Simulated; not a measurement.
Born–Oppenheimer molecular dynamics of C2H4 + C3H6 (15 atoms, charge 0, multiplicity 1). It starts from a relaxed structure.

Theory: UKS PBE/STO-3G.

```
ensemble        : NVT, Langevin thermostat
time step       : 0.25 fs
steps asked     : 333
set temperature : 700 K
friction        : 0.02 /fs
seed            : 24535
```

Frames 2.5 fs apart, positions in Å, forces in eV/Å.

Velocities at 5.0 fs (Å/ps):

```
C 8.96 4.68 -9.86
C 3.65 1.65 3.15
H -22.00 -28.64 -30.89
H -13.23 10.07 -19.68
H 11.88 8.35 8.55
H 29.59 -26.92 27.44
C 0.34 -2.11 -6.88
C -0.04 -9.02 4.95
C -8.64 -1.62 9.21
H 1.46 11.90 18.24
H 24.04 6.24 -4.79
H -3.87 13.42 1.99
H -19.07 12.00 0.29
H -49.26 -10.25 14.68
H 10.68 -13.90 -6.05
```

```xyz
15
Properties=species:S:1:pos:R:3:forces:R:3 time_fs=5.0 energy_less_start_eV=0.623 T=457
C 0.160 -0.565 -2.670 0.06 -0.01 0.16
C -0.071 0.689 -2.165 -0.37 -1.93 -0.40
H -0.587 -1.325 -3.074 0.11 1.34 0.85
H 1.159 -1.045 -2.704 0.24 0.68 -0.21
H 0.723 1.412 -1.851 -0.37 -0.61 -0.04
H -1.132 0.951 -1.964 0.33 0.53 -0.36
C 0.719 -0.515 1.517 0.69 0.77 1.78
C -0.792 -0.464 1.486 -1.67 1.00 0.40
C -0.002 0.810 1.820 -0.26 0.63 -1.57
H 1.123 -0.859 2.492 0.27 -0.61 -0.67
H 1.397 -0.575 0.647 -0.45 -0.37 -0.08
H -1.485 -0.739 2.304 0.69 -1.05 0.03
H -1.343 -0.444 0.532 0.37 -0.05 -0.20
H -0.095 1.578 1.031 0.52 -0.02 0.10
H 0.039 1.244 2.828 -0.16 -0.31 0.20
15
Properties=species:S:1:pos:R:3:forces:R:3 time_fs=7.5 energy_less_start_eV=1.075 T=319
C 0.182 -0.554 -2.693 -2.68 -0.33 -0.30
C -0.063 0.684 -2.156 1.70 -2.23 -0.59
H -0.622 -1.342 -3.113 1.41 2.33 1.44
H 1.153 -1.002 -2.761 1.62 -0.02 -0.37
H 0.741 1.401 -1.829 -0.57 -0.73 -0.16
H -1.076 0.901 -1.898 -1.47 0.99 -0.01
C 0.721 -0.521 1.498 0.48 1.10 2.81
C -0.797 -0.486 1.493 -1.33 1.61 -0.52
C -0.024 0.809 1.839 0.10 -1.17 -1.65
H 1.107 -0.853 2.515 0.12 -0.37 -1.54
H 1.435 -0.557 0.652 -0.62 -0.45 -0.08
H -1.474 -0.726 2.314 0.25 -1.53 0.46
H -1.372 -0.416 0.532 0.70 -0.19 0.45
H -0.199 1.548 1.076 0.60 0.94 -0.64
H 0.080 1.196 2.844 -0.30 0.05 0.73
15
Properties=species:S:1:pos:R:3:forces:R:3 time_fs=10.0 energy_less_start_eV=0.688 T=467
C 0.197 -0.544 -2.713 0.15 0.13 0.16
C -0.049 0.660 -2.142 -0.82 -1.14 0.21
H -0.592 -1.240 -3.083 0.06 0.45 0.46
H 1.216 -0.965 -2.825 0.00 0.43 -0.27
H 0.733 1.359 -1.796 0.04 -0.18 -0.01
H -1.102 0.900 -1.842 0.56 0.32 -0.56
C 0.722 -0.524 1.492 -0.56 1.40 1.89
C -0.805 -0.506 1.498 -0.98 1.74 -0.27
C -0.044 0.798 1.847 0.49 -0.38 -0.18
H 1.087 -0.899 2.459 0.53 -0.51 -0.24
H 1.448 -0.567 0.676 -0.38 -0.38 -0.68
H -1.438 -0.784 2.353 0.29 -1.33 -0.09
H -1.373 -0.385 0.543 0.44 -0.48 0.44
H -0.231 1.577 1.085 0.75 0.12 0.30
H 0.093 1.128 2.920 -0.58 -0.19 -1.15
15
Properties=species:S:1:pos:R:3:forces:R:3 time_fs=12.5 energy_less_start_eV=0.665 T=622
C 0.209 -0.537 -2.730 3.83 1.63 0.80
C -0.043 0.629 -2.128 -1.72 0.40 0.95
H -0.576 -1.133 -3.026 -2.51 -2.35 -1.02
H 1.272 -0.905 -2.910 -1.30 0.47 -0.03
H 0.721 1.331 -1.776 0.36 0.08 0.03
H -1.111 0.907 -1.816 1.34 -0.22 -0.74
C 0.711 -0.517 1.488 -0.20 0.62 1.20
C -0.815 -0.514 1.506 -0.46 0.95 0.57
C -0.058 0.783 1.844 0.50 0.54 0.81
H 1.110 -0.999 2.380 0.34 -0.16 0.51
H 1.442 -0.610 0.686 -0.47 -0.05 -1.10
H -1.388 -0.912 2.383 0.46 -0.49 -0.93
H -1.340 -0.392 0.558 -0.40 -0.59 -0.31
H -0.206 1.630 1.098 0.65 -0.91 0.99
H 0.043 1.049 2.956 -0.42 0.07 -1.73
15
Properties=species:S:1:pos:R:3:forces:R:3 time_fs=15.0 energy_less_start_eV=0.436 T=713
C 0.232 -0.531 -2.739 -0.14 -0.41 -0.39
C -0.049 0.598 -2.110 1.01 1.76 1.22
H -0.657 -1.113 -3.006 0.27 -0.82 -0.48
H 1.263 -0.848 -3.005 -0.49 -0.09 0.06
H 0.732 1.300 -1.731 -0.22 -0.33 -0.33
H -1.063 0.912 -1.845 -0.44 -0.10 -0.09
C 0.695 -0.493 1.488 1.63 -1.66 0.46
C -0.829 -0.513 1.520 -0.21 -0.42 -0.09
C -0.073 0.771 1.836 0.24 0.42 0.61
H 1.131 -1.096 2.324 -0.23 0.85 0.06
H 1.400 -0.677 0.638 -1.19 0.64 -0.27
H -1.302 -1.091 2.368 0.18 0.61 -1.06
H -1.317 -0.467 0.547 -0.61 -0.49 -0.24
H -0.144 1.646 1.141 0.15 -0.66 0.43
H -0.044 0.984 2.910 0.05 0.70 0.12
15
Properties=species:S:1:pos:R:3:forces:R:3 time_fs=17.5 energy_less_start_eV=0.758 T=657
C 0.252 -0.538 -2.755 -4.36 -0.63 -0.03
C -0.050 0.570 -2.087 2.05 1.02 0.50
H -0.689 -1.156 -3.011 1.99 0.36 -0.25
H 1.230 -0.797 -3.064 1.68 -0.86 -0.37
H 0.747 1.229 -1.697 0.01 0.13 -0.20
H -1.036 0.937 -1.891 -1.37 -0.03 0.35
C 0.686 -0.474 1.497 1.71 -2.68 -0.53
C -0.840 -0.515 1.533 -0.26 -1.51 -1.92
C -0.088 0.759 1.832 -0.12 -0.28 1.26
H 1.132 -1.118 2.285 -0.08 0.86 0.34
H 1.285 -0.723 0.580 -0.84 1.11 0.12
H -1.204 -1.250 2.291 -0.44 1.14 -0.15
H -1.319 -0.563 0.534 -0.14 -0.19 0.41
H -0.086 1.619 1.184 -0.28 0.63 -0.78
H -0.161 0.968 2.879 0.45 0.91 1.27
15
Properties=species:S:1:pos:R:3:forces:R:3 time_fs=20.0 energy_less_start_eV=0.895 T=560
C 0.257 -0.548 -2.766 -2.25 -0.12 0.05
C -0.037 0.547 -2.064 -1.12 0.77 -0.04
H -0.620 -1.179 -3.026 0.65 -0.14 -0.61
H 1.247 -0.784 -3.123 0.89 -0.61 0.10
H 0.758 1.156 -1.674 0.81 1.03 0.26
H -1.084 0.966 -1.923 1.02 -0.94 0.23
C 0.681 -0.473 1.499 0.52 -1.77 -0.14
C -0.849 -0.521 1.541 -0.48 -2.32 -2.69
C -0.102 0.746 1.837 -0.57 1.29 2.19
H 1.136 -1.098 2.272 0.38 0.30 0.42
H 1.115 -0.687 0.525 0.47 0.75 -0.55
H -1.142 -1.357 2.211 -0.78 1.37 0.67
H -1.317 -0.650 0.535 0.12 0.25 0.52
H -0.042 1.642 1.207 -0.55 -0.15 -0.54
H -0.260 1.010 2.898 0.91 0.27 0.11
15
Properties=species:S:1:pos:R:3:forces:R:3 time_fs=22.5 energy_less_start_eV=1.093 T=453
C 0.253 -0.557 -2.780 2.79 1.13 0.06
C -0.030 0.528 -2.039 -0.29 0.59 -0.38
H -0.508 -1.222 -3.077 -1.63 -1.30 -1.11
H 1.316 -0.787 -3.168 -1.57 0.08 1.14
H 0.796 1.138 -1.631 -0.16 0.31 -0.21
H -1.074 0.953 -1.937 0.87 -0.82 0.48
C 0.683 -0.482 1.496 -1.04 -0.15 -1.06
C -0.859 -0.539 1.534 0.44 -1.96 -0.34
C -0.109 0.740 1.853 -0.93 2.12 1.71
H 1.152 -1.075 2.250 1.02 -0.59 0.75
H 0.968 -0.589 0.454 1.24 0.30 -0.23
H -1.149 -1.396 2.187 -0.64 1.55 0.88
H -1.330 -0.708 0.583 -0.41 0.36 -1.20
H -0.019 1.664 1.213 -0.69 -1.14 -0.13
H -0.299 1.090 2.904 1.01 -0.49 -0.36
15
Properties=species:S:1:pos:R:3:forces:R:3 time_fs=25.0 energy_less_start_eV=0.928 T=513
C 0.259 -0.567 -2.799 0.13 -0.05 0.00
C -0.025 0.518 -2.023 2.66 -1.29 -1.26
H -0.487 -1.331 -3.171 0.30 1.09 0.17
H 1.308 -0.787 -3.145 -0.61 0.01 0.74
H 0.826 1.124 -1.609 -0.73 -0.11 -0.45
H -1.012 0.889 -1.911 -1.73 0.37 0.80
C 0.685 -0.492 1.493 -1.43 0.28 -1.42
C -0.867 -0.563 1.522 1.13 -0.69 0.62
C -0.111 0.747 1.879 -1.06 -0.33 0.26
H 1.209 -1.067 2.263 0.53 -0.19 -0.32
H 0.902 -0.478 0.392 1.39 -0.14 1.13
H -1.216 -1.364 2.200 -0.37 1.15 0.97
H -1.374 -0.726 0.589 -0.28 0.45 -1.30
H -0.031 1.612 1.214 -0.54 -0.09 -0.84
H -0.278 1.148 2.879 0.61 -0.45 0.90
15
Properties=species:S:1:pos:R:3:forces:R:3 time_fs=27.5 energy_less_start_eV=0.738 T=535
C 0.261 -0.577 -2.809 -2.13 -0.30 0.04
C -0.006 0.501 -2.009 0.51 -1.63 -1.62
H -0.464 -1.377 -3.281 0.87 2.15 1.14
H 1.269 -0.777 -3.118 1.47 -0.34 0.02
H 0.815 1.119 -1.608 -0.05 0.09 -0.15
H -1.021 0.852 -1.848 -0.67 0.05 0.55
C 0.681 -0.492 1.485 -0.34 -0.28 -0.32
C -0.867 -0.586 1.515 0.08 0.17 -0.34
C -0.115 0.750 1.903 -0.90 -1.11 -1.03
H 1.318 -1.061 2.246 -0.73 0.62 -1.35
H 0.934 -0.403 0.391 1.06 -0.36 1.14
H -1.308 -1.279 2.260 0.07 0.74 0.40
H -1.439 -0.696 0.538 0.94 0.49 0.89
H -0.069 1.571 1.182 -0.40 0.09 -0.55
H -0.194 1.177 2.892 0.21 -0.37 1.18
15
Properties=species:S:1:pos:R:3:forces:R:3 time_fs=30.0 energy_less_start_eV=0.496 T=650
C 0.254 -0.577 -2.807 1.18 -0.06 -0.45
C 0.014 0.475 -2.000 -3.02 -0.13 -0.55
H -0.394 -1.311 -3.334 -0.68 0.70 0.64
H 1.297 -0.784 -3.108 0.23 0.04 0.32
H 0.798 1.126 -1.616 0.53 0.19 0.14
H -1.068 0.828 -1.773 1.77 -0.71 -0.14
C 0.673 -0.491 1.474 -0.23 0.17 0.03
C -0.867 -0.603 1.510 -0.18 1.04 0.11
C -0.123 0.748 1.916 -0.58 -0.37 -0.38
H 1.379 -1.023 2.156 -0.65 0.12 -0.27
H 1.025 -0.349 0.445 0.53 -0.36 -0.14
H -1.376 -1.143 2.335 0.37 -0.01 -0.13
H -1.460 -0.663 0.527 1.06 0.28 1.32
H -0.152 1.531 1.126 -0.08 -0.08 0.52
H -0.082 1.161 2.972 -0.25 -0.81 -1.04
15
Properties=species:S:1:pos:R:3:forces:R:3 time_fs=32.5 energy_less_start_eV=0.735 T=438
C 0.255 -0.576 -2.803 4.23 0.39 -0.39
C 0.023 0.449 -1.997 -1.54 1.56 0.84
H -0.365 -1.210 -3.365 -2.26 -1.18 -0.58
H 1.331 -0.790 -3.092 -0.83 0.25 0.43
H 0.816 1.148 -1.610 -0.46 -0.83 -0.22
H -1.036 0.742 -1.730 0.87 -0.17 -0.12
C 0.657 -0.487 1.464 -0.42 1.12 -1.76
C -0.873 -0.615 1.510 1.08 1.73 2.16
C -0.141 0.739 1.919 0.18 -0.83 0.20
H 1.383 -0.997 2.051 0.47 -0.92 1.66
H 1.121 -0.311 0.478 -0.46 -0.40 -0.32
H -1.393 -1.012 2.395 0.22 -0.87 -0.23
H -1.430 -0.621 0.583 -0.38 0.02 -0.64
H -0.231 1.488 1.119 0.20 0.56 0.47
H 0.026 1.081 3.000 -0.90 -0.43 -1.51
```

Of the whole run (83 fs, mean temperature of the second half 701 K): A run of 0.083 ps of so small a system gives no equilibrium averages. Limits of this set-up: minimal basis.

Time of the run: 19 min on 1 thread of Arm Neoverse V1, with other jobs on the host, peak memory 0.12 GiB.
